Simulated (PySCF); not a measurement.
Gas-phase reaction: 2 AlOH + 4 HO2 → 2 AlH3 + 5 O2

Energies from PySCF, thermal terms from the rigid-rotor harmonic-oscillator model, ideal gas at 1 bar. † marks an energy on the PBE0/def2-TZVP geometry and frequencies. CCSD(T) freezes the core. Open shells (unrestricted): HO2 (multiplicity 2), O2 (multiplicity 3); the rest are closed-shell singlets. AlH3: computed as isolated molecules; such fragments, hydroxides, amides, oligomers or adducts are transient or little studied in the gas. CCSD(T) isn't extrapolated to the basis-set limit.

BLYP/def2-TZVP† gives ΔH°(298 K) = 468 kJ.

What do CCSD(T)/def2-TZVPP†, LDA/def2-TZVP†, CCSD(T)/def2-SVP† give?

CCSD(T)/def2-TZVPP†: 523 kJ; LDA/def2-TZVP†: 603 kJ; CCSD(T)/def2-SVP†: 395 kJ. For scale, ΔH°(298 K) is 468 kJ at this level, 536 kJ at ωB97M-V/def2-TZVP†, and runs from 299 to 1163 kJ over the 18 levels computed.
